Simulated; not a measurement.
The same path of CH6Si (8 atoms, charge 0, multiplicity 1) was run twice with different band settings. Lost on the way: Si1–H2, Si1–C3. Made: H2–C3.

Level of theory: RKS B3LYP-D4/def2-SVP.

Relaxed end points:

```xyz
8
Properties=species:S:1:pos:R:3
Si 0.170 -0.023 0.339
H -0.251 -0.294 1.746
C 2.051 0.026 0.205
H 2.490 -0.936 0.514
H 2.366 0.228 -0.831
H 2.469 0.815 0.849
H -0.422 1.282 -0.084
H -0.393 -1.097 -0.533
```

```xyz
8
Properties=species:S:1:pos:R:3
Si -0.866 -0.021 0.420
H 1.148 -0.100 1.164
C 2.095 -0.023 0.574
H 2.555 -1.020 0.557
H 1.913 0.330 -0.448
H 2.730 0.694 1.113
H -0.575 1.170 -0.497
H -0.519 -1.029 -0.679
```

Common settings: movable images 9; climbing image yes; spring 5.0 eV/Å²; optimiser quadratic models (default); force threshold 0.03 eV/Å; iteration limit 60; end points relaxed.

| run | start path |
| --- | --- |
| 1 | through a guess of the saddle point |
| 2 | straight line |

**Question.** What does each run give, and how far can it be trusted?

**Answer.** Run 1: converged after 17 iterations, highest image 3.067 eV above the first end. A vibrational analysis at the climbing image gives one clearly imaginary mode, 1200i cm⁻¹: a first-order saddle point.
Run 2: converged after 8 iterations, highest image 3.068 eV above the first end. Another band between the same ends (9 images) ends at a top of the same energy, where a vibrational analysis finds 1 clearly imaginary mode.
The orbitals stay closed-shell, which can raise the energy where a bond breaks towards radicals; this wasn't checked here.

Wall times: B3LYP-D4/def2-SVP relaxation (2 runs, 8 atoms), 9.4 to 16 s each; B3LYP-D4/def2-SVP vibrational analysis, 50 s; B3LYP-D4/def2-SVP path search (2 runs, 8 atoms), 1.9 to 3.8 min each. They ran on one thread of Arm Neoverse V1. Launch command: `dft run input.yaml --threads 1 --pin off --max-ram 2048MiB --backend cpu --events-out ev --progress --plain --runs-dir out`. Each time covers all that its run computed. The hosts were shared, and the program was a development build.
